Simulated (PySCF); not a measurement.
**Reading a saddle point**

A first-order saddle point of C2H4OS, closed shell, PBE0-D4/def2-TZVP, with one imaginary mode of 2062i cm⁻¹:

H1  (-1.081, 0.649, -0.938)
C2  (-0.345, -0.613, -0.593)
C3  (-0.007, 0.510, 0.201)
S4  (0.844, 0.649, 1.696)
O5  (-0.516, 1.574, -0.301)
H6  (-0.418, -1.610, -0.172)
H7  (0.150, -0.576, -1.564)
H8  (1.373, -0.584, 1.670)
(Å)

Computed with PySCF 2.14 with density fitting (its default auxiliary sets; JK sets also for MP2 and CCSD(T)) (basis: def2-TZVPP and def2-QZVPP); correlated methods freeze the cores. Extrapolation: Hartree–Fock as exp(−7.88 √X), correlation as X^−2.97.

(1) Which contacts change along the imaginary mode, and what lies on either side? (Judge from chemistry; the calculation decides.)

(2) Which side is lower, and how far does the saddle lie above each? (An estimate is asked for; the value comes from the calculation.)

The T1 diagnostic stays at or below 0.019.

## Answers

(1) The calculation gives: The step is C₂H₄OS ([CH3][C]([O])[SH]) → C₂H₄OS (C=C(O)S). Shortening one way: H1–O5; lengthening the same way: H1–C2.
```tsv
pair	one side (Å)	saddle (Å)	other side (Å)
H1–O5	2.53	1.26	0.96
H1–C2	1.09	1.50	2.44
```

(2) Computed: The side with H1–C2 short is lower by 0.817 eV; the saddle lies 3.027 eV above it and 2.210 eV above the other (CCSD(T) at an estimated basis limit (MP2 extrapolated from triple and quadruple zeta, plus CCSD(T) − MP2 in triple zeta); electronic energies).

Labels in which every atom is bracketed show which atoms are joined, not bond orders.

For scale, one of the runs: CCSD(T)/def2-TZVPP, 191 basis functions, launched by `OMP_NUM_THREADS=4 python run.py`. Hardware: 4 CPU threads of an Intel Xeon, shared host. Wall time 8.8 min; peak host memory 2.2 GiB.
